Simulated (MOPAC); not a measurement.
# C3H6O (SMILES C[C](C)[O]): PM6-D3H4

What is the adiabatic ionisation energy of C3H6O at PM6-D3H4? 

Program for the calculation: MOPAC 23.2.5.

11 further runs of the same task are left out: 11 set aside as unsound or not needed.

### 1 The system as given

The species is C3H6O (10 atoms), meant as a triplet with charge 0. As SMILES, `C[C](C)[O]`. All atoms were displaced at random from a relaxed shape. The run starts from this shape.

Bond lengths: C1–C2 1.518 Å, C2–C3 1.542 Å, C2–O4 1.276 Å, C1–H5 1.101 Å, C1–H6 1.095 Å, C1–H7 1.089 Å, C3–H8 1.126 Å, C3–H9 1.086 Å, C3–H10 1.102 Å. Some angles: C1–C2–C3 110.3°, C1–C2–O4 118.6°, C3–C2–O4 116.5°, C2–C1–H5 106.2°, C2–C1–H6 112.2°, C2–C1–H7 110.1°, C2–C3–H8 108.8°, C2–C3–H9 107.1°, C2–C3–H10 111.8°, H5–C1–H6 109.6°.

### 2 A structure relaxation at PM6-D3H4

Input file calc.mop:

```
PM6-D3H4 CYCLES=300 DISP UHF TRIPLET GNORM=0.02 MULLIK PRECISE CHARGE=0 AUX(PRECISION=6) T=10M THREADS=1
C3H6O

C     -0.953532     0.722069    -0.385072
C      0.040155    -0.405850    -0.595092
C      1.049719    -0.454578     0.569486
O     -0.389934    -1.528118    -1.023090
H     -1.586861     0.743884    -1.285233
H     -1.578158     0.562600     0.499462
H     -0.427007     1.669512    -0.280422
H      1.536147     0.555735     0.671022
H      1.779713    -1.220983     0.327123
H      0.556548    -0.681028     1.529054
```

Run with:

```
$ mopac calc.mop
```

calc.out:

```text
MOPAC v23.2.5
PM6-D3H4 CALCULATION RESULTS

 *  PM6-D3H4   - CORRECT DISPERSION AND HYDROGEN BOND TERMS USING THE D3H4 METHOD
 *  TRIPLET    - SPIN STATE DEFINED AS A TRIPLET
 *  UHF        - UNRESTRICTED HARTREE-FOCK CALCULATION
 *
 *
 *
 *                 CHARGE ON SYSTEM = 0
 *
 *
 *
 *  PRECISE    - TIGHTER CRITERIA TO BE USED
 *  THREADS=1  - MULTI-THREADING NOT USED
 *  CYCLES=    - DO A MAXIMUM OF 300 STEPS
 *  GNORM      - EXIT WHEN GRADIENT NORM DROPS BELOW 0.020
 *  AUX        - OUTPUT AUXILIARY INFORMATION
 *  DISP       - PRINT DISPERSION AND HYDROGEN BOND ENERGIES
 *  MULLIK     - THE MULLIKEN ANALYSIS TO BE PERFORMED
PM6-D3H4 CYCLES=300 DISP UHF TRIPLET GNORM=0.02 MULLIK PRECISE CHARGE=0 AUX(PRECISION=6) T=10M THREADS=1
 C3H6O

   ATOM   CHEMICAL          X               Y               Z
  NUMBER   SYMBOL      (ANGSTROMS)     (ANGSTROMS)     (ANGSTROMS)

     1       C         -0.95353200  *   0.72206900  *  -0.38507200  *
     2       C          0.04015500  *  -0.40585000  *  -0.59509200  *
     3       C          1.04971900  *  -0.45457800  *   0.56948600  *
     4       O         -0.38993400  *  -1.52811800  *  -1.02309000  *
     5       H         -1.58686100  *   0.74388400  *  -1.28523300  *
     6       H         -1.57815800  *   0.56260000  *   0.49946200  *
     7       H         -0.42700700  *   1.66951200  *  -0.28042200  *
     8       H          1.53614700  *   0.55573500  *   0.67102200  *
     9       H          1.77971300  *  -1.22098300  *   0.32712300  *
    10       H          0.55654800  *  -0.68102800  *   1.52905400  *

          CARTESIAN COORDINATES

    NO.       ATOM           X           Y           Z

     1         C         -0.9535      0.7221     -0.3851
     2         C          0.0402     -0.4059     -0.5951
     3         C          1.0497     -0.4546      0.5695
     4         O         -0.3899     -1.5281     -1.0231
     5         H         -1.5869      0.7439     -1.2852
     6         H         -1.5782      0.5626      0.4995
     7         H         -0.4270      1.6695     -0.2804
     8         H          1.5361      0.5557      0.6710
     9         H          1.7797     -1.2210      0.3271
    10         H          0.5565     -0.6810      1.5291

           Empirical Formula: C3 H6 O  =    10 atoms

      MOLECULAR POINT GROUP   :   Cs

 TRIPLET STATE CALCULATION

          UHF CALCULATION, NO. OF ALPHA ELECTRONS =   13
                           NO. OF BETA  ELECTRONS =   11

          Geometry optimization using EF

          DIAGONAL MATRIX USED AS START HESSIAN

 CYCLE:     1 TIME:   0.008 TIME LEFT: 10.00M  GRAD.:    68.112 HEAT:  16.61132
 CYCLE:     2 TIME:   0.000 TIME LEFT: 10.00M  GRAD.:    63.660 HEAT:  14.38271
 CYCLE:     3 TIME:   0.008 TIME LEFT: 10.00M  GRAD.:    45.141 HEAT:  13.22311
 CYCLE:     4 TIME:   0.000 TIME LEFT: 10.00M  GRAD.:    29.647 HEAT:  12.35699
 CYCLE:     5 TIME:   0.000 TIME LEFT: 10.00M  GRAD.:    21.322 HEAT:  11.97409
 CYCLE:     6 TIME:   0.008 TIME LEFT: 10.00M  GRAD.:    33.484 HEAT:  11.90930
 CYCLE:     7 TIME:   0.000 TIME LEFT: 10.00M  GRAD.:    18.772 HEAT:  11.42457
 CYCLE:     8 TIME:   0.008 TIME LEFT: 10.00M  GRAD.:    19.029 HEAT:  11.12558
 CYCLE:     9 TIME:   0.000 TIME LEFT: 10.00M  GRAD.:    16.629 HEAT:  10.83820
 CYCLE:    10 TIME:   0.000 TIME LEFT: 10.00M  GRAD.:    32.193 HEAT:  10.79153
 CYCLE:    11 TIME:   0.008 TIME LEFT: 10.00M  GRAD.:    15.024 HEAT:  10.49066
 CYCLE:    12 TIME:   0.000 TIME LEFT: 10.00M  GRAD.:    12.301 HEAT:  10.39263
 CYCLE:    13 TIME:   0.000 TIME LEFT: 10.00M  GRAD.:     5.749 HEAT:  10.29360
 CYCLE:    14 TIME:   0.000 TIME LEFT: 10.00M  GRAD.:     5.207 HEAT:  10.21568
 CYCLE:    15 TIME:   0.008 TIME LEFT: 10.00M  GRAD.:     5.835 HEAT:  10.19390
 CYCLE:    16 TIME:   0.000 TIME LEFT: 10.00M  GRAD.:     2.017 HEAT:  10.17774
 CYCLE:    17 TIME:   0.000 TIME LEFT: 10.00M  GRAD.:     1.509 HEAT:  10.17363
 CYCLE:    18 TIME:   0.008 TIME LEFT: 10.00M  GRAD.:     1.309 HEAT:  10.16991
 CYCLE:    19 TIME:   0.000 TIME LEFT: 10.00M  GRAD.:     0.979 HEAT:  10.16769
 CYCLE:    20 TIME:   0.000 TIME LEFT: 10.00M  GRAD.:     0.744 HEAT:  10.16651
 CYCLE:    21 TIME:   0.008 TIME LEFT: 10.00M  GRAD.:     0.740 HEAT:  10.16562
 CYCLE:    22 TIME:   0.000 TIME LEFT: 10.00M  GRAD.:     0.830 HEAT:  10.16448
 CYCLE:    23 TIME:   0.000 TIME LEFT: 10.00M  GRAD.:     1.013 HEAT:  10.16269
 CYCLE:    24 TIME:   0.008 TIME LEFT: 10.00M  GRAD.:     1.350 HEAT:  10.15969
 CYCLE:    25 TIME:   0.000 TIME LEFT: 10.00M  GRAD.:     1.660 HEAT:  10.15553
 CYCLE:    26 TIME:   0.000 TIME LEFT: 10.00M  GRAD.:     2.051 HEAT:  10.14863
 CYCLE:    27 TIME:   0.008 TIME LEFT: 10.00M  GRAD.:     1.906 HEAT:  10.14276
 CYCLE:    28 TIME:   0.000 TIME LEFT: 10.00M  GRAD.:     3.003 HEAT:  10.12735
 CYCLE:    29 TIME:   0.000 TIME LEFT: 10.00M  GRAD.:     1.919 HEAT:  10.12004
 CYCLE:    30 TIME:   0.008 TIME LEFT: 10.00M  GRAD.:     1.481 HEAT:  10.11026
 CYCLE:    31 TIME:   0.000 TIME LEFT: 10.00M  GRAD.:     2.487 HEAT:  10.09675
 CYCLE:    32 TIME:   0.000 TIME LEFT: 10.00M  GRAD.:     2.297 HEAT:  10.08906
 CYCLE:    33 TIME:   0.008 TIME LEFT: 10.00M  GRAD.:     2.838 HEAT:  10.07025
 CYCLE:    34 TIME:   0.000 TIME LEFT: 10.00M  GRAD.:     2.392 HEAT:  10.06723
 CYCLE:    35 TIME:   0.008 TIME LEFT: 10.00M  GRAD.:     0.920 HEAT:  10.06168
 CYCLE:    36 TIME:   0.000 TIME LEFT: 10.00M  GRAD.:     1.202 HEAT:  10.05986
 CYCLE:    37 TIME:   0.000 TIME LEFT: 10.00M  GRAD.:     1.046 HEAT:  10.05792
 CYCLE:    38 TIME:   0.008 TIME LEFT: 10.00M  GRAD.:     0.854 HEAT:  10.05403
 CYCLE:    39 TIME:   0.000 TIME LEFT: 10.00M  GRAD.:     0.556 HEAT:  10.05289
 CYCLE:    40 TIME:   0.000 TIME LEFT: 10.00M  GRAD.:     0.216 HEAT:  10.05217
 CYCLE:    41 TIME:   0.008 TIME LEFT: 10.00M  GRAD.:     0.295 HEAT:  10.05208
 CYCLE:    42 TIME:   0.000 TIME LEFT: 10.00M  GRAD.:     0.266 HEAT:  10.05201
 CYCLE:    43 TIME:   0.000 TIME LEFT: 10.00M  GRAD.:     0.377 HEAT:  10.05206
 CYCLE:    44 TIME:   0.008 TIME LEFT: 10.00M  GRAD.:     0.163 HEAT:  10.05186
 CYCLE:    45 TIME:   0.000 TIME LEFT: 10.00M  GRAD.:     0.111 HEAT:  10.05182
 CYCLE:    46 TIME:   0.000 TIME LEFT: 10.00M  GRAD.:     0.093 HEAT:  10.05177
 CYCLE:    47 TIME:   0.000 TIME LEFT: 10.00M  GRAD.:     0.067 HEAT:  10.05176
 CYCLE:    48 TIME:   0.008 TIME LEFT: 10.00M  GRAD.:     0.039 HEAT:  10.05175
 CYCLE:    49 TIME:   0.000 TIME LEFT: 10.00M  GRAD.:     0.026 HEAT:  10.05175
 CYCLE:    50 TIME:   0.000 TIME LEFT: 10.00M  GRAD.:     0.025 HEAT:  10.05175
 CYCLE:    51 TIME:   0.008 TIME LEFT: 10.00M  GRAD.:     0.021 HEAT:  10.05175
 CYCLE:    52 TIME:   0.000 TIME LEFT: 10.00M  GRAD.:     0.025 HEAT:  10.05175
 CYCLE:    53 TIME:   0.000 TIME LEFT: 10.00M  GRAD.:     0.015 HEAT:  10.05175

     GRADIENT =  0.01529 IS LESS THAN CUTOFF =  0.02000

 -------------------------------------------------------------------------------
 PM6-D3H4 CYCLES=300 DISP UHF TRIPLET GNORM=0.02 MULLIK PRECISE CHARGE=0 AUX(PRECISION=6) T=10M THREADS=1
 C3H6O

     GEOMETRY OPTIMISED USING EIGENVECTOR FOLLOWING (EF).
     SCF FIELD WAS ACHIEVED

                              PM6-D3H4 CALCULATION

          FINAL HEAT OF FORMATION =         10.05175 KCAL/MOL =      42.05651 KJ/MOL

          TOTAL ENERGY            =     -17030.66067 KCAL/MOL = ELECTRONIC ENERGY + CORE-CORE REPULSION
          ENERGY OF ATOMS         =      17032.15266 KCAL/MOL
                              SUM =          1.49199 KCAL/MOL
          DISPERSION ENERGY       =         -0.72228 KCAL/MOL
          H - H CORRECTION ENERGY =          9.28204 KCAL/MOL
                              SUM =         10.05175 KCAL/MOL = FINAL HEAT OF FORMATION

          TOTAL ENERGY            =       -738.51934 EV
          ELECTRONIC ENERGY       =      -2301.05264 EV
          CORE-CORE REPULSION     =       1562.53330 EV
          COSMO AREA              =        101.85 SQUARE ANGSTROMS
          COSMO VOLUME            =         85.74 CUBIC ANGSTROMS

          GRADIENT NORM           =          0.01529          =       0.00483 PER ATOM
          IONIZATION POTENTIAL    =          7.769285 EV
          ALPHA SOMO LUMO (EV)    =         -7.769  3.563
          BETA  SOMO LUMO (EV)    =        -11.200 -1.643
          NO. OF ALPHA ELECTRONS  =         13
          NO. OF BETA  ELECTRONS  =         11
          MOLECULAR WEIGHT        =         58.0798         POINT GROUP:  C2v

          MOLECULAR DIMENSIONS (Angstroms)

            Atom       Atom       Distance
            H     9    H     5     4.28764
            H     6    O     4     2.79637
            H     7    H    10     1.85292

          SCF CALCULATIONS        =         57

          WALL-CLOCK TIME         =      0.156 SECONDS
          COMPUTATION TIME        =      0.099 SECONDS

   ATOM   CHEMICAL          X               Y               Z
  NUMBER   SYMBOL      (ANGSTROMS)     (ANGSTROMS)     (ANGSTROMS)

     1       C         -1.03186159  *   0.71215049  *  -0.40723887  *
     2       C         -0.06840887  *  -0.41962304  *  -0.35316764  *
     3       C          1.06410468  *  -0.51776125  *   0.60592541  *
     4       O         -0.22653862  *  -1.38684672  *  -1.20018160  *
     5       H         -1.81202676  *   0.51641130  *  -1.17935489  *
     6       H         -1.51954941  *   0.82405610  *   0.58981996  *
     7       H         -0.48145273  *   1.64711931  *  -0.66776454  *
     8       H          1.71693881  *   0.37971090  *   0.49266338  *
     9       H          1.66190482  *  -1.43660237  *   0.40221845  *
    10       H          0.65907511  *  -0.56393212  *   1.64458306  *

                             CARTESIAN COORDINATES

   1    C       -1.031861591     0.712150489    -0.407238873
   2    C       -0.068408873    -0.419623041    -0.353167640
   3    C        1.064104676    -0.517761246     0.605925407
   4    O       -0.226538619    -1.386846717    -1.200181605
   5    H       -1.812026757     0.516411304    -1.179354892
   6    H       -1.519549413     0.824056102     0.589819964
   7    H       -0.481452729     1.647119313    -0.667764539
   8    H        1.716938806     0.379710902     0.492663378
   9    H        1.661904815    -1.436602375     0.402218450
  10    H        0.659075110    -0.563932120     1.644583060

           Empirical Formula: C3 H6 O  =    10 atoms

      MOLECULAR POINT GROUP   :   C2v

          ALPHA EIGENVALUES
 -32.86148 -27.15681 -24.96396 -19.86477 -16.82470 -15.96556 -15.85740 -13.63722
 -13.44499 -13.34256 -13.20093 -12.24369  -7.76929   3.56288   4.06316   4.23236
   5.48832   5.50946   5.51546   5.56729   6.17807   6.40079

           BETA EIGENVALUES
 -29.02274 -26.25020 -24.73754 -18.57145 -15.22636 -15.09465 -14.66941 -13.52031
 -12.86036 -12.59099 -11.19994  -1.64335   1.92959   4.40508   4.66589   4.96173
   5.55165   5.55225   5.64069   5.72404   6.23810   6.49785

              NET ATOMIC CHARGES AND DIPOLE CONTRIBUTIONS

  ATOM NO.   TYPE          CHARGE      No. of ELECS.   s-Pop       p-Pop
    1          C          -0.399607        4.3996     1.08517     3.31444
    2          C          -0.101232        4.1012     1.07942     3.02181
    3          C          -0.399606        4.3996     1.08516     3.31444
    4          O          -0.068568        6.0686     1.90329     4.16528
    5          H           0.160494        0.8395     0.83951
    6          H           0.162092        0.8379     0.83791
    7          H           0.161921        0.8381     0.83808
    8          H           0.162088        0.8379     0.83791
    9          H           0.160495        0.8395     0.83951
   10          H           0.161922        0.8381     0.83808
 DIPOLE           X         Y         Z       TOTAL
 POINT-CHG.     0.222     1.358     1.189     1.819
 HYBRID        -0.042    -0.258    -0.226     0.345
 SUM            0.180     1.100     0.963     1.473

          ATOMIC ORBITAL ELECTRON POPULATIONS

     Atom    s        px        py        pz
    1  C   1.08517   1.09090   1.05624   1.16729
    2  C   1.07942   1.04982   0.94599   1.02599
    3  C   1.08516   1.05963   1.16838   1.08643
    4  O   1.90329   1.34134   1.35878   1.46516
    5  H   0.83951
    6  H   0.83791
    7  H   0.83808
    8  H   0.83791
    9  H   0.83951
   10  H   0.83808

                    (SZ)    =    1.000000
                    (S**2)  =    2.006070

          ATOMIC ORBITAL SPIN POPULATIONS

    Atom   Total    s     px     py     pz
         Atomic
    1  C  0.0534  0.006  0.014  0.033 -0.000
    2  C  0.6797 -0.003  0.258  0.138  0.288
    3  C  0.0534  0.006  0.024  0.000  0.024
    4  O  1.1644  0.020  0.632  0.265  0.247
    5  H -0.0030 -0.003
    6  H  0.0130  0.013
    7  H  0.0146  0.015
    8  H  0.0130  0.013
    9  H -0.0030 -0.003
   10  H  0.0146  0.015

           MULLIKEN POPULATION ANALYSIS

        MULLIKEN POPULATIONS AND CHARGES

      NO.  ATOM   POPULATION      CHARGE
        1    C     4.522682     -0.522682
        2    C     4.090088     -0.090088
        3    C     4.522682     -0.522682
        4    O     6.090231     -0.090231
        5    H     0.796795      0.203205
        6    H     0.795110      0.204890
        7    H     0.795252      0.204748
        8    H     0.795114      0.204886
        9    H     0.796794      0.203206
       10    H     0.795251      0.204749

 *                    *
 * JOB ENDED NORMALLY *
 *                    *

 TOTAL JOB TIME:             0.16 SECONDS

 == MOPAC DONE ==
```

Wall time 0.18 s (1 thread of AMD EPYC 9R14 (Zen 4), shared host).

The path in brief:

```
step  energy from the first frame kept (eV)  largest force (eV/Å)
   0                                 0.0000                2.2131
   3                                -0.1845                0.6232
   6                                -0.2249                0.4667
   9                                -0.2524                0.7184
  12                                -0.2740                0.1280
  15                                -0.2790                0.0413
  18                                -0.2794                0.0186
  21                                -0.2796                0.0162
  24                                -0.2799                0.0321
  27                                -0.2812                0.0599
  30                                -0.2825                0.0540
  33                                -0.2838                0.0483
  36                                -0.2842                0.0204
  39                                -0.2844                0.0049
  42                                -0.2844                0.0093
  45                                -0.2844                0.0021
  48                                -0.2844                0.0006
  51                                -0.2844                0.0007
  52                                -0.2844                0.0005
```

After the run. Bond lengths: C1–C2 1.487 Å, C2–C3 1.487 Å, C2–O4 1.295 Å, C1–H5 1.115 Å, C1–H6 1.116 Å, C1–H7 1.116 Å, C3–H8 1.116 Å, C3–H9 1.115 Å, C3–H10 1.116 Å. Some angles: C1–C2–C3 124.5°, C1–C2–O4 117.7°, C3–C2–O4 117.7°, C2–C1–H5 110.2°, C2–C1–H6 109.1°, C2–C1–H7 109.1°, C2–C3–H8 109.1°, C2–C3–H9 110.2°, C2–C3–H10 109.1°, H5–C1–H6 109.3°.

(Part 1 of 2 ends here.)
